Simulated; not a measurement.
`CN=C=S` → 2 C• + 3 H• + N• + S•  (atomization)

Calculated with an electronic-structure code (gas phase, PBE0-D4/def2-TZVP geometries, no zero-point term in ΔE). CCSD(T)/CBS is extrapolated from def2-TZVPP and def2-QZVPP, frozen cores. DFT in def2-TZVPP. No spin–orbit coupling; open shells (•) take unrestricted orbitals. Spin–orbit coupling would lower the free atoms: a little for C, S.

`CN=C=S`:

Cartesian coordinates in Å:
```
C 0.685 0.249 0.662
N -0.327 -0.355 -0.112
C -1.090 -0.454 -1.005
S -2.136 -0.665 -2.167
H 1.093 1.125 0.150
H 1.493 -0.462 0.844
H 0.282 0.562 1.628
```

| level | ΔE (eV) | difference from CCSD(T)/CBS |
| --- | --- | --- |
| PBE-D4 | 30.61 | 1.63 |
| B2PLYP | 29.05 | 0.07 |
| revPBE | 29.32 | 0.34 |
| BLYP | 29.46 | 0.48 |
| r2SCAN | 29.38 | 0.40 |
| HF/def2-TZVPP | 19.59 | -9.39 |
| HF/def2-QZVPP | 19.63 | -9.35 |
| MP2/def2-QZVPP | 29.54 | 0.56 |
| MP2/cc-pV(T+d)Z | 28.96 | -0.02 |
| CCSD(T)/CBS(cc) | 28.99 | 0.01 |
| CCSD(T)/CBS | 28.98 | 0 |

Largest T1 diagnostic among the species: 0.016.

Leaving LDA and LC-ωPBE aside and taking each functional with its dispersion term where it has one, the values, not all of them listed here, spread over 2.66 eV, from BHLYP-D4 to PBE-D4. LDA lies +3.92 eV from PBE without D4, its usual overbinding. From r2SCAN to r2SCAN0 (25 % exact exchange), in def2-TZVPP and without D4, ΔE moves by −0.80 eV: exact exchange takes away binding that semilocal exchange gives to molecules.

CCSD(T)/CBS has its own doubt, a few kJ/mol and more with outer-core shells, so smaller differences from it don't rank the levels.

Wall times of runs on species here (7 atoms): PBE-D4/def2-TZVPP single point, 2 s on 2 threads; PBE0-D4/def2-TZVPP single point, 2.7 s on 2 threads; CCSD(T)/def2-TZVPP single point, 4.2 s on one NVIDIA H100 GPU, with 2 threads; PBE0-D4/def2-TZVP vibrational analysis, 75 s on 2 threads. The processor was AMD EPYC 7R13. The hosts and some GPUs were shared, so the times are rough. The program was a development build.
